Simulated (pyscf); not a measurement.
O=Sn: (SMILES [O]=[Sn]) [singlet] + H₂O (SMILES O) → O=Sn=O (SMILES [O]=[Sn]=[O]) + H₂ (SMILES [H][H]), a concerted two-bond exchange (singlet surface; H–O, H–O broken, O–Sn, H–H formed). PySCF, gas phase, ωB97X-D3(BJ)/def2-SVP geometries. Energies in kcal/mol from the separated reactants.

Small-basis levels: PySCF, no dispersion term, spherical d functions. 

**Question.** In single points B3LYP/LANL2DZ puts the saddle at 80.4 kcal/mol and the reaction energy at +55.0 kcal/mol. Should these be trusted to within a few kcal/mol? Compare with ωB97M-D3(BJ)/def2-TZVP.

**Answer.** ωB97M-D3(BJ)/def2-TZVP gives ΔE‡ = 103.5 kcal/mol and ΔE = +66.6 kcal/mol. B3LYP/LANL2DZ lies 23.1 kcal/mol under it in the barrier and 11.5 kcal/mol under it in the reaction energy, so on this step it does not hold to within 3.0 kcal/mol. ωB97M-D3(BJ)/def2-TZVP has limits of its own. On the reactant side the descent ends in an adduct with a O–Sn contact, 13.8 kcal/mol under the separated species and 116.2 kcal/mol under the saddle at ωB97X-D3(BJ)/def2-TZVP. What is counted as formed (O–Sn) is already present as a longer contact in the reactant adduct; forming that adduct is a step of its own. The same reactants have a lower exit, to HO–Sn:–OH [singlet] (barrier -10.1 kcal/mol at ωB97M-D3(BJ)/def2-TZVP, against +103.5 kcal/mol here). This is the saddle that the search found; another between the same sides may lie lower. One closed-shell reference is unstable to symmetry breaking; treat the single-reference values with care. In the def2 sets elements past Kr carry core potentials, without spin-orbit coupling.
